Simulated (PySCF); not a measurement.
# C2H6Al (SMILES [CH2][AlH][CH3]) at UCCSD(T)/STO-3G

Aim: the vertical doublet–quartet gap of C2H6Al at UCCSD(T)/STO-3G, from 2 runs. 

The calculation is run with PySCF 2.14.0.

**1. The molecule**

C2H6Al has 9 atoms, charge 0, and is taken as a doublet. SMILES: `[CH2][AlH][CH3]`. Geometry: relaxed at PBE0-D4/def2-TZVP. This is one conformer, not always the lowest.

Bond lengths: C1–Al2 1.929 Å, Al2–C3 1.952 Å, C1–H4 1.090 Å, C1–H5 1.089 Å, Al2–H6 1.591 Å, C3–H7 1.093 Å, C3–H8 1.095 Å, C3–H9 1.096 Å. Some angles: C1–Al2–C3 121.1°, C1–Al2–H6 118.2°, C3–Al2–H6 120.7°, Al2–C1–H4 124.3°, Al2–C1–H5 124.1°, Al2–C3–H7 113.1°, Al2–C3–H8 111.1°, Al2–C3–H9 110.6°, H4–C1–H5 111.6°, H7–C3–H8 108.0°.

**2. The energy at UCCSD(T)/STO-3G**

run.py

```python
from pyscf import gto, cc

mol = gto.M(
    atom='''
C     -1.001700     0.881800    -1.329500
Al     0.228900     0.665000     0.139600
C      0.616200    -1.098800     0.880100
H     -1.528100     0.061200    -1.816400
H     -1.257300     1.842300    -1.775500
H      0.918900     1.966700     0.740100
H      0.137400    -1.910400     0.327000
H      1.694000    -1.291300     0.896200
H      0.280100    -1.162700     1.921100
''',
    charge=0,
    spin=1,
    verbose=4,
    basis='sto-3g',
    max_memory=1860,
)

hf = mol.UHF()
hf.conv_tol = 1e-10
hf.kernel()
if not hf.converged:
    hf = hf.newton().run(hf.mo_coeff, hf.mo_occ)

mycc = cc.CCSD(hf, frozen=7)
mycc.kernel()
e_t = mycc.ccsd_t()
e_tot = mycc.e_tot + e_t
print('E(%s) = %.9f' % ('CCSD(T)', e_tot))
```

Command:

```
$ OMP_NUM_THREADS=1 python run.py
```

Output:

```text
PySCF version 2.14.0

[... 89 lines left out ...]
converged SCF energy = -317.285698096565  <S^2> = 0.7656865  2S+1 = 2.0156255
[... 1 line left out ...]
******** <class 'pyscf.cc.uccsd.UCCSD'> ********
CC2 = 0
CCSD nocc = (np.int64(9), np.int64(8)), nmo = (18, 18)
frozen orbitals 7
max_cycle = 50
direct = 0
conv_tol = 1e-07
conv_tol_normt = 1e-06
diis_space = 6
diis_start_cycle = 0
diis_start_energy_diff = 1e+09
Init t2, MP2 energy = -0.116024509331211
Init E_corr(UCCSD) = -0.116024509332658
cycle = 1  E_corr(UCCSD) = -0.144482341837657  dE = -0.0284578325  norm(t1,t2) = 0.0692784
cycle = 2  E_corr(UCCSD) = -0.154079371993546  dE = -0.00959703016  norm(t1,t2) = 0.0285194
cycle = 3  E_corr(UCCSD) = -0.16057828358834  dE = -0.00649891159  norm(t1,t2) = 0.0138039
cycle = 4  E_corr(UCCSD) = -0.160684216337991  dE = -0.00010593275  norm(t1,t2) = 0.00380086
cycle = 5  E_corr(UCCSD) = -0.160722174531984  dE = -3.7958194e-05  norm(t1,t2) = 0.000977394
cycle = 6  E_corr(UCCSD) = -0.160739015642  dE = -1.684111e-05  norm(t1,t2) = 0.000398614
cycle = 7  E_corr(UCCSD) = -0.160735695075402  dE = 3.3205666e-06  norm(t1,t2) = 0.000148559
cycle = 8  E_corr(UCCSD) = -0.160738302194129  dE = -2.60711873e-06  norm(t1,t2) = 5.09216e-05
cycle = 9  E_corr(UCCSD) = -0.160739181557292  dE = -8.79363164e-07  norm(t1,t2) = 2.24179e-05
cycle = 10  E_corr(UCCSD) = -0.160739300943399  dE = -1.19386107e-07  norm(t1,t2) = 9.32293e-06
cycle = 11  E_corr(UCCSD) = -0.16073894520641  dE = 3.55736989e-07  norm(t1,t2) = 3.93121e-06
cycle = 12  E_corr(UCCSD) = -0.160738754719298  dE = 1.90487112e-07  norm(t1,t2) = 1.8897e-06
cycle = 13  E_corr(UCCSD) = -0.160738711443095  dE = 4.32762028e-08  norm(t1,t2) = 8.31576e-07
UCCSD converged
E(UCCSD) = -317.4464368080082  E_corr = -0.1607387114430953
UCCSD(T) correction = -0.00123510763211343
E(CCSD(T)) = -317.447671916
```

It took 1.2 s on 1 thread of Intel Xeon Platinum 8259CL at 2.50GHz (Skylake/Cascade Lake), shared host; peak memory 0.12 GiB.

**3. The quartet**

input.py

```python
from pyscf import gto, cc

mol = gto.M(
    atom='''
C     -1.892939     1.666360    -2.512391
Al     0.432558     1.256668     0.263806
C      1.164449    -2.076431     1.663148
H     -2.887690     0.115651    -3.432499
H     -2.375953     3.481442    -3.355209
H      1.736469     3.716524     1.398586
H      0.259648    -3.610133     0.617940
H      3.201196    -2.440203     1.693573
H      0.529312    -2.197185     3.630353
''',
    verbose=3,
    unit='bohr',
    max_memory=1860,
    basis='sto-3g',
    spin=3,
)

mf = mol.UHF()
mf.conv_tol = 1e-10
mf.kernel()
if not mf.converged:
    mf = mf.newton().run(mf.mo_coeff, mf.mo_occ)

mycc = cc.CCSD(mf, frozen=7)
mycc.kernel()
e_t = mycc.ccsd_t()
etot = mycc.e_tot + e_t
print('Final energy', etot)
```

Command:

```
$ OMP_NUM_THREADS=1 python input.py
```

Output:

```text
WARN: HOMO 0.243676718307115 >= LUMO -0.275175694106407

WARN: HOMO 0.0503067375339403 >= LUMO -0.0013352515643611

WARN: HOMO 0.0252621666401063 >= LUMO 0.0195089648662189

WARN: HOMO 0.0204345838709628 >= LUMO 0.020385937336641

converged SCF energy = -316.955331400702  <S^2> = 3.8098054  2S+1 = 4.0297917
E(UCCSD) = -317.1192051767295  E_corr = -0.1638737760278837
UCCSD(T) correction = -0.00203926162063842
Final energy -317.1212444383502
```

It took 1.5 s on 1 thread of Intel Xeon Platinum 8259CL at 2.50GHz (Skylake/Cascade Lake), shared host; peak memory 0.12 GiB.

**4. Outcome**

At UCCSD(T)/STO-3G, 7 core orbitals frozen:

| quantity | value |
| --- | --- |
| doublet: total energy | -317.44767 Eh |
| doublet: dipole moment (Hartree–Fock density) | 0.08 D |
| doublet: HOMO energy (Hartree–Fock orbitals) (highest over α and β) | -8.59 eV |
| doublet: LUMO energy (Hartree–Fock orbitals) (lowest over α and β) | 7.34 eV |
| doublet: correlation energy (7 core orbitals frozen) | -162.0 mEh |
| doublet: (T) correction | -1.24 mEh |
| doublet: ⟨S²⟩ of the reference determinant | 0.766 |
| doublet: T1 diagnostic | 0.008 |
| quartet: total energy | -317.12124 Eh |
| quartet: dipole moment (Hartree–Fock density) | 3.70 D |
| quartet: HOMO energy (Hartree–Fock orbitals) (highest over α and β) | 0.57 eV |
| quartet: LUMO energy (Hartree–Fock orbitals) (lowest over α and β) | 0.82 eV |
| quartet: correlation energy (7 core orbitals frozen) | -165.9 mEh |
| quartet: (T) correction | -2.04 mEh |
| quartet: ⟨S²⟩ of the reference determinant | 3.810 |
| quartet: T1 diagnostic | 0.090 |
| vertical energy of the quartet above the doublet | 8.883 eV |

**Reading.** At this shape the quartet lies 8.88 eV (205 kcal/mol) above the doublet. In a minimal basis such a difference can be off by several eV, whatever the method. Mulliken charges (doublet) of the mean-field density run from -0.42 on C3 to +0.96 on Al2. The triples (doublet) make up 0.8 % of the correlation energy. The T1 diagnostic (quartet) of 0.090 is above the customary mark for such species, so a single reference may not serve. The triples (quartet) make up 1.2 % of the correlation energy.
